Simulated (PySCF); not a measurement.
**CH2S− (SMILES [CH2][S-]) at UMP2/6-311+G(d,p)**

Aim: the vertical doublet–quartet gap of CH2S− at UMP2/6-311+G**, from 2 runs. Input form: a Python script.

Program for the calculation: PySCF 2.14.0.

## 1. The structure to begin with

CH2S− has 4 atoms, charge -1, and is taken as a doublet. SMILES: `[CH2][S-]`. The shape is that of a GFN2-xTB optimisation.

Bond lengths: C1–S2 1.701 Å, C1–H3 1.088 Å, C1–H4 1.088 Å. Angles: S2–C1–H3 117.7°, S2–C1–H4 117.7°, H3–C1–H4 115.3°.

## 2. The energy at UMP2/6-311+G(d,p)

The input, input.py:

```python
from pyscf import gto, scf, mp

mol = gto.M(
    atom='''
C      0.228317    -0.349637     0.079142
S     -0.663710     2.388576     1.508814
H     -1.202111    -1.805917    -0.173439
H      1.637523    -0.233022    -1.414517
''',
    spin=1,
    charge=-1,
    verbose=4,
    basis='6-311+g**',
    unit='bohr',
    max_memory=1860,
)

mf = scf.UHF(mol)
mf.conv_tol = 1e-10
mf.kernel()
if not mf.converged:
    mf = mf.newton().run(mf.mo_coeff, mf.mo_occ)

pt = mp.MP2(mf, frozen=6).run()
e_final = pt.e_tot
print(f'total energy: {e_final:.8f} hartree')
```

Command:

```console
$ OMP_NUM_THREADS=1 python input.py
```

Log:

```text
PySCF version 2.14.0

[INPUT] num. atoms = 4
[INPUT] num. electrons = 25
[INPUT] charge = -1
[INPUT] spin (= nelec alpha-beta = 2S) = 1
[INPUT] symmetry False subgroup None
[INPUT] Mole.unit = bohr
[INPUT] Symbol           X                Y                Z      unit          X                Y                Z       unit  Magmom
[INPUT]  1 C      0.120820153266  -0.185019932494   0.041880142827 AA    0.228317000000  -0.349637000000   0.079142000000 Bohr   0.0
[INPUT]  2 S     -0.351220206660   1.263979985750   0.798429984317 AA   -0.663710000000   2.388576000000   1.508814000000 Bohr   0.0
[INPUT]  3 H     -0.636129746196  -0.955650121213  -0.091779966285 AA   -1.202111000000  -1.805917000000  -0.173439000000 Bohr   0.0
[INPUT]  4 H      0.866539853957  -0.123309932043  -0.748530160859 AA    1.637523000000  -0.233022000000  -1.414517000000 Bohr   0.0

nuclear repulsion = 43.0111785851211
number of shells = 32
number of NR pGTOs = 100
number of NR cGTOs = 64
basis = 6-311+g**
ecp = {}

******** <class 'pyscf.scf.uhf.UHF'> ********
method = UHF
initial guess = minao
damping factor = 0
level_shift factor = 0
DIIS = <class 'pyscf.scf.diis.CDIIS'>
diis_start_cycle = 1
diis_space = 8
diis_damp = 0
SCF conv_tol = 1e-10
SCF conv_tol_grad = None
SCF max_cycles = 50
direct_scf = True
direct_scf_tol = 1e-13
number electrons alpha = 13  beta = 12
Set gradient conv threshold to 1e-05
init E= -436.461597088518
[... the frontier-level lines of each cycle are left out ...]

cycle= 1 E= -436.498097634841  delta_E= -0.0365  |g|= 0.232  |ddm|= 1.21
cycle= 2 E= -436.535785517893  delta_E= -0.0377  |g|= 0.12  |ddm|= 0.595
cycle= 3 E= -436.543501213823  delta_E= -0.00772  |g|= 0.0304  |ddm|= 0.149
cycle= 4 E= -436.544635206301  delta_E= -0.00113  |g|= 0.0132  |ddm|= 0.0826
cycle= 5 E= -436.544989407006  delta_E= -0.000354  |g|= 0.00779  |ddm|= 0.0411
cycle= 6 E= -436.545144447069  delta_E= -0.000155  |g|= 0.00477  |ddm|= 0.0246
cycle= 7 E= -436.54524545731  delta_E= -0.000101  |g|= 0.00192  |ddm|= 0.0261
cycle= 8 E= -436.545262327289  delta_E= -1.69e-05  |g|= 0.000726  |ddm|= 0.0119
cycle= 9 E= -436.545264803924  delta_E= -2.48e-06  |g|= 0.000303  |ddm|= 0.00582
cycle= 10 E= -436.545265244636  delta_E= -4.41e-07  |g|= 0.000109  |ddm|= 0.00292
cycle= 11 E= -436.545265291468  delta_E= -4.68e-08  |g|= 3.98e-05  |ddm|= 0.00096
cycle= 12 E= -436.54526529651  delta_E= -5.04e-09  |g|= 1.42e-05  |ddm|= 0.000267
cycle= 13 E= -436.54526529716  delta_E= -6.5e-10  |g|= 3.79e-06  |ddm|= 9.78e-05
cycle= 14 E= -436.545265297195  delta_E= -3.48e-11  |g|= 1.66e-06  |ddm|= 2.28e-05
Extra cycle  E= -436.545265297198  delta_E= -3.58e-12  |g|= 8.67e-07  |ddm|= 5.92e-06
converged SCF energy = -436.545265297198  <S^2> = 0.77190718  2S+1 = 2.0217885

******** <class 'pyscf.mp.ump2.UMP2'> ********
nocc = (np.int64(7), np.int64(6)), nmo = (58, 58)
frozen orbitals 6
E(UMP2) = -436.813356941506  E_corr = -0.268091644307849
E(SCS-UMP2) = -436.809347807535  E_corr = -0.264082510336283
E_corr(same-spin) = -0.0664932263459259
E_corr(oppo-spin) = -0.201598417961923
total energy: -436.81335694 hartree
```

Run time: 1.3 s. Hardware: 1 thread of Arm Neoverse V1, shared host; peak memory 0.14 GiB.

## 3. The quartet, same level

The input, mol.xyz:

```xyz
4

C      0.120820    -0.185020     0.041880
S     -0.351220     1.263980     0.798430
H     -0.636130    -0.955650    -0.091780
H      0.866540    -0.123310    -0.748530
```

The input, run.py:

```python
from pyscf import gto, scf, mp

mol = gto.Mole()
mol.atom = 'mol.xyz'
mol.charge = -1
mol.basis = '6-311+g**'
mol.verbose = 3
mol.spin = 3
mol.max_memory = 1860
mol.build()

myscf = scf.UHF(mol)
myscf.conv_tol = 1e-10
myscf.kernel()
if not myscf.converged:
    myscf = myscf.newton().run(myscf.mo_coeff, myscf.mo_occ)

pt = mp.MP2(myscf, frozen=6).run()
e_tot = pt.e_tot
print('E(%s) = %.9f' % ('MP2', e_tot))
```

Command:

```console
$ OMP_NUM_THREADS=1 python run.py
```

Log:

```text
WARN: HOMO 0.0598120876654894 >= LUMO -0.257165706590229

converged SCF energy = -436.440843783096  <S^2> = 3.7678333  2S+1 = 4.0089068
E(UMP2) = -436.682331504661  E_corr = -0.241487721565666
E(SCS-UMP2) = -436.678680176342  E_corr = -0.237836393246262
E(MP2) = -436.682331505
```

It took 1.4 s on 1 thread of Arm Neoverse V1, shared host; peak memory 0.14 GiB.

## 4. What came out

Level: UMP2/6-311+G**, 6 core orbitals frozen.

| quantity | value |
| --- | --- |
| doublet: total energy | -436.81336 Eh |
| doublet: HOMO energy (Hartree–Fock orbitals) (highest over α and β) | -1.53 eV |
| doublet: LUMO energy (Hartree–Fock orbitals) (lowest over α and β) | 5.76 eV |
| doublet: correlation energy (6 core orbitals frozen) | -268.1 mEh |
| doublet: ⟨S²⟩ of the reference determinant | 0.772 |
| quartet: total energy | -436.68233 Eh |
| quartet: HOMO energy (Hartree–Fock orbitals) (highest over α and β) | 1.76 eV |
| quartet: LUMO energy (Hartree–Fock orbitals) (lowest over α and β) | 3.98 eV |
| quartet: correlation energy (6 core orbitals frozen) | -241.5 mEh |
| quartet: ⟨S²⟩ of the reference determinant | 3.768 |
| vertical energy of the quartet above the doublet | 3.565 eV |

At this shape the quartet lies 3.57 eV (344 kJ/mol) above the doublet. For an anion a state so high probably lies above electron detachment. Mulliken charges (doublet) of the mean-field density run from -0.76 on S2 to +0.07 on H3; in a basis this large or diffuse they mean little. Mulliken charges (quartet) of the mean-field density run from -2.37 on S2 to +0.80 on C1; in a basis this large or diffuse they mean little. The HOMO (quartet) lies at positive energy, 1.76 eV: the electron is unbound at this level or held by a compact basis; values depend on the basis.
